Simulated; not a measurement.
Job for the program: R-wB97M-V/def2-TZVPPD on C2H2 (SMILES C#C) with ghost functions, monomers drawn apart or pushed together. Files ending in .json are basis or fitting sets from the Basis Set Exchange.

Input:
```yaml
crystal:
  periodic: [false, false, false]
  atoms:
    - {symbol: C, position_ang: [0.53634921, 0.04168888, -0.21938464]}
    - {symbol: C, position_ang: [0.05303610, 0.00578378, 0.87660521]}
    - {symbol: H, position_ang: [0.96403451, 0.07326800, -1.19150030]}
    - {symbol: H, position_ang: [-0.37419022, -0.02476966, 1.85746947]}
basis:
  gaussian:
    orbitals: def2-TZVPPD.json
    ghost_atoms:
      - {symbol: C, position_ang: [-0.75201433, 1.43586678, 6.03309978]}
      - {symbol: O, position_ang: [-1.02929131, 0.11318963, 5.61741122]}
      - {symbol: C, position_ang: [-0.17134859, -0.83678255, 6.21793564]}
      - {symbol: H, position_ang: [0.27167983, 1.72968910, 5.76996405]}
      - {symbol: H, position_ang: [-0.88166445, 1.54453365, 7.11664684]}
      - {symbol: H, position_ang: [-1.45445250, 2.09138668, 5.52132916]}
      - {symbol: H, position_ang: [0.87796067, -0.64296437, 5.96314839]}
      - {symbol: H, position_ang: [-0.45572055, -1.81686158, 5.83896732]}
      - {symbol: H, position_ang: [-0.27559878, -0.82842941, 7.30960791]}
hamiltonian:
  xc: {name: wB97M-V}
scf: {lower_state_search: off}
```

Program output:

```
WARN dft: RAYON_NUM_THREADS=1 ignored (pool sized by the plan → 1); use --threads N
Functional definition: wB97M-V
these checks for a lower state are left out or cut short: stability, starts, cluster_reference, orbital_swaps, neighbouring_geometries, increment
integrals: 0.29 GiB planned
1272 factors; their error is unknown
integrals: 0.33 GiB planned
443 factors; integrals over basis functions are off by at most 5.3e-5 eV
mean field: 1.71 GiB planned
mean field evaluation 1: about -2101.8132 eV, gradient 3.2e1 eV
mean field evaluation 2: about -2103.2949 eV, gradient 1.9e1 eV
mean field evaluation 4: about -2104.1329 eV, gradient 2.3e-1 eV
mean field evaluation 8: about -2104.1309 eV, gradient 4.1e-1 eV
mean field evaluation 16: about -2104.1311 eV, gradient 2.6e-6 eV
mean field -2104.13111268 eV, -77.3253921596 hartree, gradient 2.6e-6 eV, S^2 0.000000; 0 other end points of the search recorded, 0 dependent functions left out
reference -2104.13114932 eV, -77.3253935061 hartree; 7, 7 occupied and 317, 317 virtual orbitals, 1272 factors
Total energy: -2104.13114932 eV, -77.3253935061 hartree
Checks for a lower state left out: stability, starts, cluster_reference, orbital_swaps, neighbouring_geometries, increment
```

The calculation finished and met its thresholds.

Cost: very roughly 13 core-seconds.
